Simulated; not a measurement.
C3H4O2, SMILES `O=CCC=O`. Charge 0, multiplicity 1.

Cartesian coordinates in Å:
```
O -0.616 1.611 -1.061
C -0.637 0.412 -1.025
C 0.356 -0.398 -0.231
C 0.263 -0.055 1.241
O 0.220 -0.875 2.110
H -1.419 -0.163 -1.561
H 1.357 -0.091 -0.559
H 0.238 -1.472 -0.370
H 0.237 1.032 1.456
```

**Question.** List the harmonic frequencies (cm⁻¹, unscaled) at PBE0-D4/def2-TZVP. (An estimate is asked.)

**Answer.** Computed: 50, 103, 252, 473, 565, 808, 880, 948, 1072, 1102, 1196, 1278, 1402, 1411, 1438, 1816, 1859, 2931, 2950, 3054, 3152.

**Question.** Is this a minimum?

**Answer.** Yes, all 21 modes are real.

**Question.** Give the ideal-gas thermochemistry at 298.15 K and 1 bar (rigid rotor, harmonic oscillator; point group C1, symmetry number 1).

**Answer.** Zero-point energy 171.9 kJ/mol; H(298) − E = 189.1 kJ/mol; entropy 318.0 J/(mol·K), of which translation 162.2, rotation 106.0, vibration 49.8; G(298) − E = 94.3 kJ/mol. Modes under 100 cm⁻¹ are hindered rotations or soft bends, so the harmonic entropy is rough.

**Question.** And at 400, 500, 600, 800 and 1000 K?

**Answer.** 
```json
{"T (K)": "400", "H − E (kJ/mol)": "198.0", "S (J/mol/K)": "343.6", "G − E (kJ/mol)": "60.5"}
{"T (K)": "500", "H − E (kJ/mol)": "208.3", "S (J/mol/K)": "366.7", "G − E (kJ/mol)": "25.0"}
{"T (K)": "600", "H − E (kJ/mol)": "220.1", "S (J/mol/K)": "388.1", "G − E (kJ/mol)": "-12.7"}
{"T (K)": "800", "H − E (kJ/mol)": "246.9", "S (J/mol/K)": "426.5", "G − E (kJ/mol)": "-94.3"}
{"T (K)": "1000", "H − E (kJ/mol)": "277.2", "S (J/mol/K)": "460.2", "G − E (kJ/mol)": "-183.0"}
```

**Question.** Rotational constants (cm⁻¹)?

**Answer.** 0.5731, 0.0951, 0.08742.

Wall times of runs on this molecule (9 atoms): PBE0-D4/def2-TZVP relaxation, 2.1 min; PBE0-D4/def2-TZVP vibrational analysis, 5.7 min. They ran on 2 threads (processor not recorded). The program was a development build.
